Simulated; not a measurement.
**Ligand exchange: BH(CH3)Cl + C4H10O → BH(CH3)(OH) + C4H9Cl**

Gas-phase species: BH(CH3)Cl, singlet; C4H10O (2-methyl-1-propanol) `CC(C)CO`, singlet; BH(CH3)(OH), singlet; C4H9Cl (1-chloro-2-methylpropane) `CC(C)CCl`, singlet. The partners trade Cl for OH: B–Cl and C–OH bonds give way to B–OH and C–Cl.

Shapes, held fixed at every level: PBE0-D4/def2-TZVP. Flexible molecules stand in one conformer, not always the lowest. Programs: an electronic-structure code. Electronic energies: no zero-point or thermal term.

```tsv
level	kind	ΔE (kJ/mol)	less CCSD(T)/CBS estimate	core time (sum over the molecules)
HF/def2-TZVPP	Hartree–Fock	-68.9	+5.2	–
PBE-D4/def2-TZVPP	GGA	-70.1	+4.0	32 s
r2SCAN-D4/def2-TZVPP	meta-GGA	-70.3	+3.8	47 s
B3LYP-D4/def2-TZVPP	global hybrid	-73.6	+0.5	57 s
wB97X-V/def2-TZVPP	range-separated hybrid	-70.0	+4.1	78 s
B2PLYP/def2-TZVPP	double hybrid	-73.7	+0.4	62 s
CCSD(T)/CBS estimate	coupled cluster or CI	-74.1	0.0	–
```

The highest level, CCSD(T)/CBS estimate, gives ΔE = -74.1 kJ/mol; the levels span -74.1 to -68.9. The column of differences is taken from that level and isn't an error. No measured value is set beside it here. The CBS estimate extrapolates MP2 from def2-TZVPP and def2-QZVPP and adds CCSD(T) − MP2 in the triple-zeta set, cores frozen. Core time is wall time times threads, on shared x86 and Arm servers, and rough.

Time and hardware: 31 timed runs behind this (inputs of 7 to 15 atoms) needed 1.3 s to 6.7 min of wall time each (median 6.5 s), on 2 to 4 threads of Intel Xeon Platinum 8488C or Intel Xeon at 2.7 GHz (where recorded). Some hosts were shared with other jobs. The program was a development build.
